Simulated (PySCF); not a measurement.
# CHN (hydrogen isocyanide): levels of theory compared

We compute a comparison of 4 runs (HF/pc-1, HF-D4/cc-pVTZ, wB97M-D4/ANO-RCC-VDZ, MP2/6-311G(2df,2pd)) of CHN (hydrogen isocyanide). 

Program for the calculation: PySCF 2.14.0.

## 1. The molecule

CHN has 3 atoms, charge 0, and is taken as a singlet. SMILES: `[C-]#[NH+]`. Geometry: relaxed at GFN2-xTB.

Bond lengths: C1–N2 1.158 Å, N2–H3 0.998 Å. Angles: C1–N2–H3 180.0°.

## 2. Energy and one-electron properties at HF/pc-1 (run 1)

Input file input.xyz:

```xyz
3

C     -0.621730     0.881050    -0.240870
N      0.030280    -0.042450     0.011770
H      0.591450    -0.838600     0.229100
```

Input file calc.py:

```python
import numpy
from pyscf import gto, scf, lo

molecule = gto.M(
    atom='input.xyz',
    max_memory=1860,
    verbose=4,
    basis='pc-1',
    charge=0,
)

mf = scf.RHF(molecule)
mf.conv_tol = 1e-06
mf.kernel()

e_tot = mf.e_tot
print('E(%s) = %.9f' % ('HF', e_tot))
mf.analyze()
quad = mf.quad_moment()
occ = mf.mo_coeff[:, mf.mo_occ > 0]
iaos = lo.vec_lowdin(lo.iao.iao(molecule, occ), mf.get_ovlp())
c = iaos.T @ mf.get_ovlp() @ occ
pop_iao, q_iao = scf.hf.mulliken_pop(lo.iao.reference_mol(molecule), (c * mf.mo_occ[mf.mo_occ > 0]) @ c.T, numpy.eye(c.shape[0]), verbose=0)
print('IAO charges', numpy.round(q_iao, 4))
```

Run with:

```
$ OMP_NUM_THREADS=1 python calc.py
```

Standard output:

```text
PySCF version 2.14.0

[... 51 lines left out ...]
converged SCF energy = -92.8379722357706
[... 11 lines left out ...]
MO #2   energy= -11.2874277890196  occ= 2
[... 7 lines left out ...]
MO #10  energy= 0.183531928156498  occ= 0
[... 7 lines left out ...]
MO #18  energy= 1.08075922904482   occ= 0
[... 7 lines left out ...]
MO #26  energy= 2.3201956611369    occ= 0
[... 46 lines left out ...]
Dipole moment(X, Y, Z, Debye):  1.54714, -2.19431,  0.59923
[... 2 lines left out ...]
IAO charges [ 0.0332 -0.367   0.3338]
```

Run time: 0.56 s. Hardware: 1 thread of Arm Neoverse V2, shared host; peak memory 0.12 GiB.

Atomic charges (e):

| atom | Mulliken | IAO |
| --- | --- | --- |
| C1 | +0.131 | +0.033 |
| N2 | -0.363 | -0.367 |
| H3 | +0.233 | +0.334 |

## 3. A single-point energy at HF-D4/cc-pVTZ (seminumerical exchange) (run 2)

Input file run.py:

```python
# hydrogen isocyanide
from pyscf import gto, scf
from pyscf import sgx

mol = gto.M(
    atom='''
C   -0.621730   0.881050  -0.240870
N    0.030280  -0.042450   0.011770
H    0.591450  -0.838600   0.229100
''',
    basis='cc-pvtz',
    spin=0,
    verbose=3,
    charge=0,
    max_memory=1860,
)

mf = scf.RHF(mol)
mf = sgx.sgx_fit(mf, auxbasis='def2-universal-jfit')
mf.disp = 'd4'
mf.kernel()

e_tot = mf.e_tot
print('Final energy', e_tot)
dip = mf.dip_moment()
pop, q = mf.mulliken_pop()
```

Run with:

```
$ OMP_NUM_THREADS=1 python run.py
```

Standard output:

```text
converged SCF energy = -92.896292626838
Final energy -92.89629262683805
Dipole moment(X, Y, Z, Debye):  1.65591, -2.34822,  0.64139
[... 78 lines left out ...]
charge of    2H =      0.28699
```

Run time: 4.5 s. Hardware: 1 thread of Arm Neoverse V2, shared host; peak memory 0.14 GiB.

## 4. The energy at wB97M-D4/ANO-RCC-VDZ (density fitting with def2-svp-ri) (run 3)

Input file job.py:

```python
# hydrogen isocyanide
from pyscf import gto, dft

mol = gto.Mole()
mol.atom = '''
C       -0.621730       0.881050      -0.240870
N        0.030280      -0.042450       0.011770
H        0.591450      -0.838600       0.229100
'''
mol.max_memory = 1860
mol.spin = 0
mol.verbose = 4
mol.basis = 'ano-rcc-vdz'
mol.symmetry = True
mol.build()

mf = dft.RKS(mol, xc='wb97m-d4')
mf = mf.density_fit(auxbasis='def2-svp-ri')
mf.conv_tol = 1e-07
mf.kernel()

e_final = mf.e_tot
print('E(%s) = %.9f' % ('WB97M-D4', e_final))
```

Run with:

```
$ OMP_NUM_THREADS=1 python job.py
```

Standard output:

```text
PySCF version 2.14.0

[... 80 lines left out ...]
converged SCF energy = -93.4260690380496
E(WB97M-D4) = -93.426069038
```

Wall time 1.1 s (1 thread of Arm Neoverse V2, shared host); peak memory 0.16 GiB.

## 5. The energy at MP2/6-311G(2df,2pd) (density fitting with def2-universal-jkfit, Cartesian functions) (run 4)

Input file run.py:

```python
# hydrogen isocyanide
from pyscf import gto, mp

molecule = gto.M(
    atom='''
C     -1.174899     1.664943    -0.455178
N      0.057221    -0.080219     0.022242
H      1.117679    -1.584724     0.432936
''',
    unit='bohr',
    verbose=4,
    basis='6-311g(2df,2pd)',
    cart=True,
    spin=0,
    max_memory=1860,
)

myscf = molecule.RHF()
myscf = myscf.density_fit(auxbasis='def2-universal-jkfit')
myscf.kernel()

pt = mp.MP2(myscf, frozen=2).run()
e_tot = pt.e_tot
print('Final energy', e_tot)
dip = myscf.dip_moment()
pop, q = myscf.mulliken_pop()
```

Run with:

```
$ OMP_NUM_THREADS=1 python run.py
```

Standard output:

```text
PySCF version 2.14.0

[... 57 lines left out ...]
converged SCF energy = -92.8902435948152
[... 8 lines left out ...]
Final energy -93.22294112427033
Dipole moment(X, Y, Z, Debye):  1.65463, -2.34636,  0.64090
[... 89 lines left out ...]
charge of    2H =      0.29160
```

It took 0.66 s on 1 thread of Arm Neoverse V2, shared host; peak memory 0.13 GiB.

## 6. The series

| run | level | task | SCF convergence threshold | symmetry | energy (Eh) | dipole moment (D) of the reference | HOMO energy (eV) | LUMO energy (eV) | wall time |
| --- | --- | --- | --- | --- | --- | --- | --- | --- | --- |
| 1 | HF/pc-1 | properties | 1e-06 | no | -92.837972 | 2.75 | -13.31 | 4.16 | 0.56 s |
| 2 | HF-D4/cc-pVTZ (seminumerical exchange) | energy | 1e-09 | no | -92.896293 | 2.94 | -13.26 | 3.59 | 4.5 s |
| 3 | wB97M-D4/ANO-RCC-VDZ (density fitting with def2-svp-ri) | energy | 1e-07 | yes | -93.426069 | 2.94 | -11.52 | 1.34 | 1.1 s |
| 4 | MP2/6-311G(2df,2pd) (density fitting with def2-universal-jkfit, Cartesian functions) | energy | 1e-09 | no | -93.222941 | 2.94 | -13.22 | 3.66 | 0.66 s |

## 7. Results

```
                                          quantity         value
                               run 4: total energy  -93.22294 Eh
       run 4: dipole moment (Hartree–Fock density)        2.94 D
        run 4: HOMO energy (Hartree–Fock orbitals)     -13.22 eV
        run 4: LUMO energy (Hartree–Fock orbitals)       3.66 eV
      run 4: HOMO–LUMO gap (Hartree–Fock orbitals)      16.88 eV
run 4: correlation energy (2 core orbitals frozen)    -332.7 mEh
```

In words: Among the runs that give it from their own density at one geometry, the dipole moment runs from 2.75 D (HF/pc-1) to 2.94 D (HF-D4/cc-pVTZ). Basis or surroundings differ between these two runs. Among the runs that give it from their own density at one geometry, the HOMO–LUMO gap runs from 12.86 eV (wB97M-D4/ANO-RCC-VDZ) to 17.47 eV (HF/pc-1). All runs together took 6.9 s, the longest 4.5 s.
